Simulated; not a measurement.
Program: an electronic-structure code.

input.yaml

```yaml
crystal:
  periodic: [false, false, false]
  atoms:
    - { symbol: B, position_ang: [-0.531521, -0.46642, -0.51034] }
    - { symbol: S, position_ang: [0.574973, 0.98468, 0.295307] }
    - { symbol: H, position_ang: [-1.637891, 0.037395, -0.433678] }
    - { symbol: H, position_ang: [-0.347253, -1.462009, 0.160679] }
    - { symbol: H, position_ang: [-0.075962, -0.485661, -1.639828] }
    - { symbol: H, position_ang: [0.289424, 0.913526, 1.616916] }
    - { symbol: H, position_ang: [1.78943, 0.410589, 0.465045] }
basis:
  gaussian: { orbitals: def2-SVP }
hamiltonian:
  xc: pbe0
neb:
  order_check: false
  images: 5
  f_tol: 0.05
  max_iterations: 8
  initial_path: idpp
  optimiser: lbfgs
  climbing: immediate
  final_atoms:
    - { symbol: B, position_ang: [-0.49316635, -0.50787641, -0.51165861] }
    - { symbol: S, position_ang: [1.03942945, 0.49600207, 0.27686005] }
    - { symbol: H, position_ang: [-1.45367676, -0.30400097, 0.20448913] }
    - { symbol: H, position_ang: [-0.0401704, -1.63911861, -0.49817646] }
    - { symbol: H, position_ang: [-0.53151236, -0.00660963, -1.62175867] }
    - { symbol: H, position_ang: [0.53392728, 1.72959538, 0.51497133] }
    - { symbol: H, position_ang: [1.00636914, 0.16410817, 1.58937423] }
  relax_end_points: true
```

Command:

```bash
$ dft run input.yaml --threads 1 --pin off --max-ram 2048MiB --backend cpu --events-out ev --progress --plain --runs-dir out
```

**Question.** What does the program answer?

**Answer.** The program refused the input.

```
Error: invalid value for `basis.gaussian`: such a run doesn't read neb.relax_end_points; remove what it names
```

Cost: the PBE0/def2-SVP path search behind this (7 atoms in its input) lasted 0.02 s of wall time on one thread of Arm Neoverse N1. The host was shared with other jobs. The program was a development build.
